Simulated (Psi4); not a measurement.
**C3H8S2 (methyl ethyl disulfide) at r2SCAN/cc-pVDZ**

Aim: the vertical singlet–triplet gap of C3H8S2 (methyl ethyl disulfide) at r2SCAN/cc-pVDZ, from 2 runs. 

Program for the calculation: Psi4 1.11.

1 further run of the same task is left out (set aside as unsound or not needed).

### 1 The molecule

C3H8S2 has 13 atoms, charge 0, and is taken as a singlet. As SMILES, `CCSSC`. The coordinates come from a PBE0-D4/def2-TZVP relaxation. This is one conformer, not always the lowest.

Bond lengths: C1–C2 1.512 Å, C2–S3 1.816 Å, S3–S4 2.028 Å, S4–C5 1.805 Å, C1–H6 1.092 Å, C1–H7 1.092 Å, C1–H8 1.094 Å, C2–H9 1.095 Å, C2–H10 1.092 Å, C5–H11 1.093 Å, C5–H12 1.089 Å, C5–H13 1.090 Å. Some angles: C1–C2–S3 114.1°, C2–S3–S4 103.8°, S3–S4–C5 103.2°, C1–C2–H9 111.5°, C1–C2–H10 111.8°, S3–C2–H9 103.3°, S3–C2–H10 108.6°, C2–C1–H6 110.5°, C2–C1–H7 111.0°, C2–C1–H8 110.5°.

### 2 Energy and forces at r2SCAN/cc-pVDZ

calc.in

```
memory 1600 mb

molecule system {
  0 1
  C     -0.754600    -1.111400     1.596000
  C      0.476600    -1.029400     0.722400
  S      0.129800    -1.112800    -1.058200
  S     -0.933400     0.575000    -1.424800
  C      0.348000     1.811000    -1.723300
  H     -1.434300    -0.285200     1.378000
  H     -1.291200    -2.047100     1.428500
  H     -0.479000    -1.054000     2.652700
  H      1.143700    -1.881700     0.888600
  H      1.055200    -0.124700     0.922000
  H     -0.173100     2.734700    -1.985900
  H      0.986200     1.506900    -2.551900
  H      0.946500     1.983900    -0.829200
  symmetry c1
}

set {
  basis cc-pVDZ
  puream true
  e_convergence 1e-09
  d_convergence 1e-08
  scf_type pk
  dft_radial_points 99
  dft_spherical_points 590
}

e_tot, wfn = gradient('r2scan', return_wfn=True)
print_variables()
```

Launch:

```
$ psi4 -n 1 calc.in calc.out
```

calc.out, cut to the lines that bear on the results:

```text
[...]
  Running in c1 symmetry.
[...]
  Nuclear repulsion =  299.650437936266201
[...]
  Multiplicity = 1
[...]
  Nalpha       = 29
  Nbeta        = 29
[...]
    Number of basis functions: 118
[...]
   @RKS iter   1:  -914.92573337218982    8.27893e-03   7.90813e-03 ADIIS/DIIS
[...]
   @RKS iter  13:  -915.39858509257056   -4.88853e-12   3.11741e-09 DIIS
[...]
    Orbital Energies [Eh]
    ---------------------
    Doubly Occupied:
       1A    -88.566192     2A    -88.562972     3A    -10.077961
       4A    -10.073144     5A    -10.042962     6A     -7.865302
       7A     -7.862310     8A     -5.813255     9A     -5.810315
      10A     -5.808421    11A     -5.805282    12A     -5.800941
      13A     -5.798034    14A     -0.796181    15A     -0.743525
      16A     -0.673771    17A     -0.606431    18A     -0.536172
      19A     -0.437011    20A     -0.416655    21A     -0.399132
      22A     -0.393085    23A     -0.381252    24A     -0.347954
      25A     -0.333999    26A     -0.314857    27A     -0.290473
      28A     -0.214260    29A     -0.207820
[...]
  @RKS Final Energy:  -915.39858509257056
   => Energetics <=
    Nuclear Repulsion Energy =            299.6504379362662007
    One-Electron Energy =               -1855.0051164777960366
    Two-Electron Energy =                 710.5247173115419628
    DFT Exchange-Correlation Energy =     -70.5686238625825837
    Empirical Dispersion Energy =           0.0000000000000000
    VV10 Nonlocal Energy =                  0.0000000000000000
    Total Energy =                       -915.3985850925705563
[...]
 Multipole Moments:
 ------------------------------------------------------------------------------------
     Multipole            Electronic (a.u.)      Nuclear  (a.u.)        Total (a.u.)
 ------------------------------------------------------------------------------------
 L = 1.  Multiply by 2.5417464519 to convert [e a0] to [Debye]
 Dipole X            :         -1.8778160            2.3703750            0.4925590
 Dipole Y            :         -1.7555537            2.1869401            0.4313864
 Dipole Z            :         -6.1135407            6.6360677            0.5225270
 Magnitude           :                                                    0.8377011
[...]
  -Total Gradient:
     Atom            X                  Y                   Z
    ------   -----------------  -----------------  -----------------
       1       -0.001722694913     0.000281485017     0.000687792163
       2        0.002727367352    -0.000274056812    -0.004940837072
       3       -0.006885660716     0.014423101673     0.007563248422
       4        0.015602164551    -0.007273260458     0.001539072936
       5       -0.001787917620    -0.001372676463     0.000397759212
       6        0.003952351127    -0.004789364330     0.001118502134
       7        0.003165874348     0.005354114299     0.000932544710
       8       -0.001535164152    -0.000415098314    -0.005904659968
       9       -0.004133026833     0.004856359340    -0.000673035518
      10       -0.004026965198    -0.005708101046    -0.001521873466
      11        0.002980182464    -0.005073034699     0.001423799505
      12       -0.004091293193     0.001628671363     0.005190846798
[...]
```

Run time: 1.8 min. Hardware: 1 thread of Intel Xeon 6975P-C (Granite Rapids), shared host; peak memory 0.83 GiB.

### 3 The triplet at the same level

calc.py

```python
import psi4

psi4.set_memory('1600 MB')
psi4.set_num_threads(1)
psi4.set_output_file('output.dat', False)

mol = psi4.geometry("""
0 3
C     -0.754600    -1.111400     1.596000
C      0.476600    -1.029400     0.722400
S      0.129800    -1.112800    -1.058200
S     -0.933400     0.575000    -1.424800
C      0.348000     1.811000    -1.723300
H     -1.434300    -0.285200     1.378000
H     -1.291200    -2.047100     1.428500
H     -0.479000    -1.054000     2.652700
H      1.143700    -1.881700     0.888600
H      1.055200    -0.124700     0.922000
H     -0.173100     2.734700    -1.985900
H      0.986200     1.506900    -2.551900
H      0.946500     1.983900    -0.829200
units angstrom
symmetry c1
no_reorient
no_com
""")

psi4.set_options({
    'reference': 'uks',
    'puream': True,
    'e_convergence': 1e-09,
    'd_convergence': 1e-08,
    'scf_type': 'pk',
    'dft_radial_points': 99,
    'dft_spherical_points': 590,
    'maxiter': 100,
})

result, w = psi4.gradient("r2scan/cc-pVDZ", return_wfn=True)
psi4.oeprop(w, "MULLIKEN_CHARGES", "QUADRUPOLE", "LOWDIN_CHARGES")
print('gradient / Eh bohr^-1')
print(result.np.round(6))
print(f'energy = {w.energy():.10f} Eh')
```

Launch:

```
$ python calc.py
```

output.dat, cut to the lines that bear on the results:

```text
[...]
  Running in c1 symmetry.
[...]
  Nuclear repulsion =  299.650437936266201
[...]
  Multiplicity = 3
[...]
  Nalpha       = 30
  Nbeta        = 28
[...]
    Number of basis functions: 118
[...]
   @UKS iter   1:  -914.75592817519896    1.78084e-01   7.93266e-03 DIIS/ADIIS
[...]
   @UKS iter  19:  -915.23916144014777   -2.50111e-12   5.96159e-09 DIIS
[...]
   @S^2 Observed:                2.007083674E+00
[...]
  @UKS Final Energy:  -915.23916144014777
   => Energetics <=
    Nuclear Repulsion Energy =            299.6504379362662007
    One-Electron Energy =               -1854.9840502603362893
    Two-Electron Energy =                 710.6800783090432105
    DFT Exchange-Correlation Energy =     -70.5856274251208191
    Empirical Dispersion Energy =           0.0000000000000000
    VV10 Nonlocal Energy =                  0.0000000000000000
    Total Energy =                       -915.2391614401477682
[...]
  -Total Gradient:
     Atom            X                  Y                   Z
    ------   -----------------  -----------------  -----------------
       1        0.003979346067    -0.001551426941     0.005977182721
       2       -0.021629729809     0.000476121460    -0.000586231685
       3       -0.057466403409     0.135427292326    -0.023106938731
       4        0.079688794917    -0.116300661021     0.043679538598
       5        0.009423791053    -0.012771327857    -0.013326964077
       6        0.004727249475    -0.004267778782     0.000331050308
       7        0.003543798405     0.005487902496     0.000914750509
       8       -0.003710101530     0.000407789771    -0.004868434431
       9       -0.002904526261     0.001601273590    -0.005268218574
      10       -0.003064670601    -0.008340713380    -0.004115712354
      11       -0.001771083272    -0.005383772456     0.001258185996
      12       -0.003300555059     0.006837948880     0.004789783036
[...]
```

Standard output:

```text
gradient / Eh bohr^-1
[[ 0.003979 -0.001551  0.005977]
 [-0.02163   0.000476 -0.000586]
 [-0.057466  0.135427 -0.023107]
 [ 0.079689 -0.116301  0.04368 ]
 [ 0.009424 -0.012771 -0.013327]
 [ 0.004727 -0.004268  0.000331]
 [ 0.003544  0.005488  0.000915]
 [-0.00371   0.000408 -0.004868]
 [-0.002905  0.001601 -0.005268]
 [-0.003065 -0.008341 -0.004116]
 [-0.001771 -0.005384  0.001258]
 [-0.003301  0.006838  0.00479 ]
 [-0.007529 -0.001674 -0.005674]]
energy = -915.2391614401 Eh
```

Run time: 2.9 min. Hardware: 1 thread of Intel Xeon 6975P-C (Granite Rapids), shared host; peak memory 0.85 GiB.

### 4 Outcome

At r2SCAN/cc-pVDZ:

```
                                        quantity          value
                           singlet: total energy  -915.39859 Eh
                          singlet: dipole moment         2.13 D
                            singlet: HOMO energy       -5.66 eV
                            singlet: LUMO energy       -0.67 eV
                          singlet: HOMO–LUMO gap        4.99 eV
               singlet: largest force on an atom     0.909 eV/Å
                           triplet: total energy  -915.23916 Eh
                          triplet: dipole moment         2.53 D
     triplet: HOMO energy (highest over α and β)       -1.34 eV
                                   triplet: ⟨S²⟩          2.007
               triplet: largest force on an atom     7.658 eV/Å
vertical energy of the triplet above the singlet       4.338 eV
```

**Reading.** At this shape the triplet lies 4.34 eV (100 kcal/mol) above the singlet. The largest force (singlet) is 0.91 eV/Å: the shape isn't a stationary point for this species at this level. Mulliken charges (triplet) run from -0.15 on C2 to +0.09 on H11.
